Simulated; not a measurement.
**doublet CH2AlN+: levels of theory compared**

We compute a comparison of 6 runs (U-r2SCAN0/STO-3G, U-revPBE/STO-3G, UB3LYP/STO-3G, UPBE0/STO-3G, UMP2/STO-3G, UCCSDTQ/STO-3G) of doublet CH2AlN+. 

Program for the calculation: unnamed code.

72 further runs of the same task are left out: 3 that didn't finish, 69 set aside as unsound or not needed.

### 1 The system as given

CH2AlN+: 5 atoms, total charge +1, spin state doublet. As SMILES of the parent species, `N#[C][AlH2]`. The coordinates come from a PBE0-D4/def2-TZVP relaxation. That shape belongs to the parent species and isn't relaxed for this state.

Bond lengths: N1–C2 1.154 Å, C2–Al3 1.938 Å, Al3–H4 1.573 Å, Al3–H5 1.572 Å. Angles: N1–C2–Al3 180.0°, C2–Al3–H4 117.0°, C2–Al3–H5 117.0°, H4–Al3–H5 126.1°.

### 2 A single-point energy at U-r2SCAN0/STO-3G (run 1)

job.yaml reads:

```yaml
crystal:
  periodic: [false, false, false]
  atoms:
    - {symbol: "N", position_ang: [1.382300, -1.346000, 1.394200]}
    - {symbol: C, position_ang: [0.714200, -0.698000, 0.711800]}
    - {symbol: Al, position_ang: [-0.407200, 0.390000, -0.434600]}
    - {symbol: H, position_ang: [-1.629700, -0.322900, -1.120200]}
    - {symbol: H, position_ang: [-0.009700, 1.903200, -0.592600]}
basis:
  gaussian: {orbitals: STO-3G}
total_charge: 1
magnetization: {spin_polarized: true, initial_magnetization: 1}
hamiltonian: {xc: {name: r2SCAN0}}
accuracy: high
```

On the command line:

```bash
$ dft run job.yaml --threads 1 --pin off --max-ram 2610MiB --events-out events.jsonl --progress --plain --runs-dir runs
```

Log:

```text
Warning: RAYON_NUM_THREADS=1 ignored (pool sized by the plan → 1); use --threads N
Functional definition: r2SCAN0
  name "r2SCAN0"
  parameter a = 0.25
  parameter k0 = 0.174
  parameter k1 = 0.065
  parameter a1 = 4.9479
  exchange = (1 - a)*r2scan_x(k0 = k0, k1 = k1, a1 = a1) + a*exact_x
  correlation = r2scan_c
374 factors; integrals over basis functions are off by at most 9.3e-9 eV
mean field evaluation 1: about -9025.8226 eV, gradient 2.8e1 eV
mean field evaluation 2: about -8958.9022 eV, gradient 8.6e1 eV
mean field evaluation 4: about -9031.7861 eV, gradient 1.4e0 eV
mean field evaluation 8: about -9031.8679 eV, gradient 9.2e-2 eV
mean field evaluation 16: about -9031.8142 eV, gradient 2.3e-3 eV
mean field evaluation 32: about -9031.8362 eV, gradient 2.3e-8 eV
mean field -9031.83624380 eV, -331.9138599610 hartree, gradient 2.4e-8 eV, S^2 0.776497; 4 other end points of the search recorded, 0 dependent functions left out
reference -9031.83624437 eV, -331.9138599821 hartree; 14, 13 occupied and 7, 8 virtual orbitals, 374 factors
Total energy: -9031.83624437 eV, -331.9138599821 hartree
```

Run time: 12 s. Hardware: 1 thread of Arm Neoverse V1, shared host; peak memory 0.23 GiB.

### 3 The energy at U-revPBE/STO-3G (run 2)

in.yaml reads:

```yaml
crystal:
  periodic: [false, false, false]
  atoms:
    - {symbol: N, position_ang: [1.382300, -1.346000, 1.394200]}
    - {symbol: C, position_ang: [0.714200, -0.698000, 0.711800]}
    - {symbol: Al, position_ang: [-0.407200, 0.390000, -0.434600]}
    - {symbol: H, position_ang: [-1.629700, -0.322900, -1.120200]}
    - {symbol: H, position_ang: [-0.009700, 1.903200, -0.592600]}
basis:
  gaussian: {orbitals: STO-3G}
total_charge: 1
magnetization: {spin_polarized: true, initial_magnetization: 1}
hamiltonian: {xc: {name: revPBE}}
accuracy: high
```

On the command line:

```bash
$ dft run in.yaml --threads 1 --pin off --max-ram 2610MiB --events-out events.jsonl --progress --plain --runs-dir runs
```

Log:

```text
Warning: RAYON_NUM_THREADS=1 ignored (pool sized by the plan → 1); use --threads N
Functional definition: revPBE
  name "revPBE"
  parameter kappa = 1.245
  parameter beta = 0.06672455060314922
  exchange = pbe_x(kappa = kappa, mu = beta*pi^2/3)
  correlation = pbe_c(beta = beta)
374 factors; integrals over basis functions are off by at most 9.3e-9 eV
mean field evaluation 1: about -9025.7619 eV, gradient 2.9e1 eV
mean field evaluation 2: about -8929.8097 eV, gradient 9.5e1 eV
mean field evaluation 4: about -9029.5839 eV, gradient 1.3e1 eV
mean field evaluation 8: about -9030.9505 eV, gradient 1.1e1 eV
mean field evaluation 16: about -9032.5800 eV, gradient 2.3e0 eV
mean field evaluation 32: about -9032.4751 eV, gradient 4.2e0 eV
mean field evaluation 64: about -9031.6516 eV, gradient 2.2e0 eV
mean field -9032.64513864 eV, -331.9435862981 hartree, gradient 1.7e-8 eV, S^2 0.756044; 10 other end points of the search recorded, 0 dependent functions left out
reference -9032.64514082 eV, -331.9435863784 hartree; 14, 13 occupied and 7, 8 virtual orbitals, 374 factors
Total energy: -9032.64514082 eV, -331.9435863784 hartree
```

It took 5.1 s on 1 thread of Arm Neoverse V1, shared host; peak memory 0.13 GiB.

Runs 3 to 5 aren't shown in full; the table further down has their settings and results.

### 4 The energy at UCCSDTQ/STO-3G (run 6)

run.yaml reads:

```yaml
crystal:
  periodic: [false, false, false]
  atoms:
    - {symbol: "N", position_ang: [1.382300, -1.346000, 1.394200]}
    - {symbol: C, position_ang: [0.714200, -0.698000, 0.711800]}
    - {symbol: Al, position_ang: [-0.407200, 0.390000, -0.434600]}
    - {symbol: H, position_ang: [-1.629700, -0.322900, -1.120200]}
    - {symbol: H, position_ang: [-0.009700, 1.903200, -0.592600]}
basis:
  gaussian:
    orbitals: STO-3G
total_charge: 1
magnetization:
  spin_polarized: true
  initial_magnetization: 1
correlation:
  method: ccsdtq
  frozen_orbitals: {Al: 5, C: 1, H: 0, "N": 1}
accuracy: high
scf:
  omitted_lower_state_checks: [cluster_reference, increment]
```

On the command line:

```bash
$ dft run run.yaml --threads 1 --pin off --max-ram 2610MiB --events-out events.jsonl --progress --plain --runs-dir runs
```

Log:

```text
Warning: RAYON_NUM_THREADS=1 ignored (pool sized by the plan → 1); use --threads N
[... 16 lines left out ...]
7 core orbitals not correlated: weight in the atoms' cores, before any rotation towards them, 0.999 or more for the frozen orbitals, at most 0.001 for the correlated occupied ones
[... 56 lines left out ...]
Total energy: -9012.09240571 eV, -331.1882872941 hartree
Checks for a lower state left out: cluster_reference, increment
```

Run time: 72 s. Hardware: 1 thread of Arm Neoverse V1, shared host; peak memory 0.3 GiB.

### 5 Overview of the runs

| run | level | frozen core orbitals | energy (Eh) | ⟨S²⟩ | wall time |
| --- | --- | --- | --- | --- | --- |
| 1 | U-r2SCAN0/STO-3G | – | -331.913860 | 0.776 | 12 s |
| 2 | U-revPBE/STO-3G | – | -331.943586 | 0.756 | 5.1 s |
| 3 | UB3LYP/STO-3G | – | -332.000225 | 0.764 | 5.1 s |
| 4 | UPBE0/STO-3G | – | -331.779195 | 0.767 | 4.5 s |
| 5 | UMP2/STO-3G | 7 | -331.128020 | 1.068 | 0.54 s |
| 6 | UCCSDTQ/STO-3G | 7 | -331.188287 | 1.068 | 72 s |

### 6 Outcome

| quantity | value |
| --- | --- |
| run 6: total energy | -331.18829 Eh |
| run 6: correlation energy (7 core orbitals frozen) | -193.2 mEh |
| run 6: ⟨S²⟩ of the reference determinant | 1.068 |
| run 6: T1 diagnostic | 0.077 |

In words: Totals of different functionals can't be ranked against each other. In runs 1, 2, 3, 4, 5, 6 the basis is minimal, so the values are rough. Spin contamination of the reference: run 5 ⟨S²⟩ = 1.07, run 6 ⟨S²⟩ = 1.07. All runs together took 99 s, the longest 72 s.
